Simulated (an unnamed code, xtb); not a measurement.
# Redistribution: C3H4 + CH4O → C2H2O + C2H6

Species: C3H4 `C#CC`, singlet; CH4O (methanol) `CO`, singlet; C2H2O (ethynol) `C#CO`, singlet; C2H6 `CC`, singlet. The partners trade CH3 for OH; both sit on C, so the bond types are kept.

Shapes, held fixed at every level: PBE0-D4/def2-TZVP. Programs: unnamed code, xtb 6.7.1. The zero-point and thermal change to 298 K, harmonic and unscaled (PBE0-D4/def2-TZVP), is -1.4 kJ/mol.

Task: Estimate the reaction enthalpy at 298 K.

Result: From tabulated heats of formation (Active Thermochemical Tables), ΔH(298 K) = +23.8 kJ/mol. Nearest: CCSD(T)/CBS estimate (+1.2); farthest: GFN2-xTB (-40.9). 6 of 9 levels lie within 10 kJ/mol. The wrong sign comes from GFN2-xTB. The CBS estimate extrapolates MP2 from def2-TZVPP and def2-QZVPP and adds CCSD(T) − MP2 in the triple-zeta set, cores frozen. Core time is wall time times threads, on shared x86 and Arm servers, and rough.

```tsv
level	kind	ΔH (kJ/mol)	computed − measured	core time (all species)
GFN2-xTB	semi-empirical	-17.1	-40.9	–
HF/def2-SVP	Hartree–Fock	+19.8	-4.0	–
SPW92/def2-TZVPP	LDA	+6.0	-17.8	4.2 s
r2SCAN-D4/def2-TZVPP	meta-GGA	+16.1	-7.7	17 s
B3LYP-D4/def2-TZVPP	global hybrid	+19.2	-4.6	11 s
r2SCAN0-D4/def2-TZVPP	global hybrid	+16.6	-7.2	15 s
wB97M-V/def2-TZVPP	range-separated hybrid	+18.8	-5.0	35 s
CCSD(T)/def2-SVP	coupled cluster or CI	+11.7	-12.1	4.7 s
CCSD(T)/CBS estimate	coupled cluster or CI	+25.0	+1.2	16 min
```

Time and hardware: 1 to 4 threads of various AMD EPYC, Arm Neoverse and Intel Xeon processors (where recorded). PBE0-D4/def2-TZVP vibrational analysis in the unnamed code (4 runs, 5 to 8 atoms), 10 to 29 s each on 2 to 4 threads. Some hosts were shared with other jobs. The unnamed code was a development build.
